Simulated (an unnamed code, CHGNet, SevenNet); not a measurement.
Formation enthalpy of fluorite CaF₂: levels of theory against measurement

Reference value: -4.242 eV/atom (measured, 298 K, copied from a table, unchecked, not corrected to a static lattice, sources range from -4.242 to -4.210; as tabulated in the CRC Handbook).

| level (code) | value (eV/atom) | difference (eV/atom) |
|---|---|---|
| CHGNet 0.3.0 (CHGNet) | -4.142 | +0.100 |
| CHGNet-r²SCAN (CHGNet) | -4.253 | -0.011 |
| SevenNet-l3i5 (SevenNet) | -3.971 | +0.271 |
| LDA (unnamed code) | -4.219 | +0.023 |
| PBE (unnamed code) | -3.919 | +0.323 |
| PBEsol (unnamed code) | -3.954 | +0.288 |
| r²SCAN (unnamed code) | -4.244 | -0.002 |
| HSE06 (unnamed code) | -4.080 | +0.162 |
| PBE0 (unnamed code) | -4.098 | +0.144 |

Leaving aside CHGNet 0.3.0, CHGNet-r²SCAN, SevenNet-l3i5, which can be fitted to such values or carry a doubt: Nearest, and too close to rank with a margin of 0.032 eV/atom (twice that across the reference) picked here for doubts on the reference and the settings, and for temperature and zero-point motion: r²SCAN (-0.002 eV/atom), LDA (+0.023 eV/atom). PBE (+0.323 eV/atom) lies farthest from it. Within 0.05 eV/atom: LDA, r²SCAN. These placings hold only for the unnamed code's values as printed: a second code gives formation enthalpies about 0.08 eV per F atom lower, a shift larger than the margin, so the close match of r²SCAN and LDA to the measurement may be partly accidental.

The measured value isn't corrected to a static lattice, so vibrations enter the comparison.  CHGNet 0.3.0, CHGNet-r²SCAN, SevenNet-l3i5: a reference is a gas molecule, outside the model's training data. CHGNet 0.3.0: the energies of CHGNet 0.3.0 hold corrections fitted to measured formation enthalpies. HSE06, PBE0: the reference for Ca is the fcc metal, and hybrids on metals are sensitive to the k mesh and can open a false gap. Values are at the level's own relaxed cell; PBE0 at the r²SCAN cell. The unnamed code's density-functional and Hartree–Fock values are scalar-relativistic unless marked +SOC, with PAW data made under PBE.

Machine-learned potentials (CHGNet 0.3.0, CHGNet-r²SCAN, SevenNet-l3i5) are trained on DFT data, which may include these solids.

Differences are worked out from the printed values.

The unnamed code is a quantum-chemistry and plane-wave program.
